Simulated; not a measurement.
in.yaml

```yaml
crystal:
  periodic: [false, false, false]
  atoms:
    - {symbol: Ti, position_ang: [0.000000, 0.000000, 0.000000]}
    - {symbol: C, position_ang: [0.000000, 0.000000, 2.000400]}
basis:
  gaussian: {orbitals: def2-SVPD}
total_charge: 1
magnetization: {spin_polarized: false, initial_magnetization: 3}
correlation: {method: mp2, electrons: outside_noble_gas}
accuracy: high
```

```sh
$ dft run in.yaml --threads 1 --pin off --events-out ev --progress --plain --max-ram 2393MiB
```

(1) Roughly how long does this take on 1 thread of Arm Neoverse V1, shared host, and how much host memory?

```
1082 factors; integrals over basis functions are off by at most 4.2e-9 eV
mean field evaluation 1: about -24086.3879 eV, gradient 4.7e1 eV
mean field evaluation 2: about -24086.4741 eV, gradient 4.7e1 eV
mean field evaluation 4: about -24098.3920 eV, gradient 7.6e0 eV
mean field evaluation 8: about -24099.2138 eV, gradient 2.4e0 eV
mean field evaluation 16: about -24100.6312 eV, gradient 3.9e0 eV
mean field evaluation 32: about -24097.9995 eV, gradient 2.9e1 eV
mean field evaluation 64: about -24100.4806 eV, gradient 2.3e-2 eV
mean field evaluation 96: about -24101.0478 eV, gradient 5.8e-2 eV
mean field evaluation 128: about -24100.2024 eV, gradient 1.0e0 eV
mean field evaluation 160: about -24101.1060 eV, gradient 1.3e-1 eV
mean field evaluation 192: about -24101.3965 eV, gradient 7.5e-2 eV
mean field evaluation 224: about -24100.0934 eV, gradient 1.2e0 eV
mean field evaluation 256: about -24100.3911 eV, gradient 2.1e-4 eV
mean field evaluation 288: about -24098.5279 eV, gradient 2.0e1 eV
mean field evaluation 320: about -24099.9060 eV, gradient 1.7e0 eV
mean field evaluation 352: about -24100.0626 eV, gradient 1.6e-2 eV
mean field evaluation 384: about -24101.0263 eV, gradient 4.3e0 eV
mean field evaluation 416: about -24098.8083 eV, gradient 4.8e-1 eV
mean field evaluation 448: about -24098.9146 eV, gradient 3.3e-6 eV
mean field -24101.39763579 eV, -885.7100266012 hartree, gradient 1.9e-8 eV, S^2 3.750000; 23 other end points of the search recorded, 0 dependent functions left out
mean field evaluation 480: about -24098.8041 eV, gradient 1.7e0 eV
mean field evaluation 512: about -24102.7249 eV, gradient 9.9e-1 eV
unrestricted determinant -24102.77575944 eV, -885.7606717111 hartree, S^2 4.6259
10 core orbitals not correlated: weight in the atoms' cores, before any rotation towards them, 0.998 or more for the frozen orbitals, at most 0.001 for the correlated occupied ones
reference -24101.39763579 eV, -885.7100266012 hartree; 5, 2 occupied and 39, 42 virtual orbitals, 1082 factors
second order -2.59124204 eV of doubles, -0.02367719 eV of singles
Total energy: -24104.01255502 eV, -885.8061231104 hartree
```

Results:

(1) 12 s wall and 0.15 GiB.
